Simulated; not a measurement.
A run for the program: U-B3LYP/cc-pVTZ on H2, a point of a bond scan (R = 2.976 Å).

Input:
```yaml
crystal:
  periodic: [false, false, false]
  atoms:
    - {symbol: H, position_ang: [-0.00000000, -0.00000000, -0.37197904]}
    - {symbol: H, position_ang: [0.00000000, 0.00000000, 2.60385328]}
basis:
  gaussian:
    orbitals: cc-pVTZ
hamiltonian:
  xc: {name: B3LYP}
magnetization: {spin_polarized: true, initial_magnetization: 0}
```

What total energy does the run end on?

-1.0057 hartree. Its determinant has ⟨S²⟩ = 0.98, a mixture of spin states.
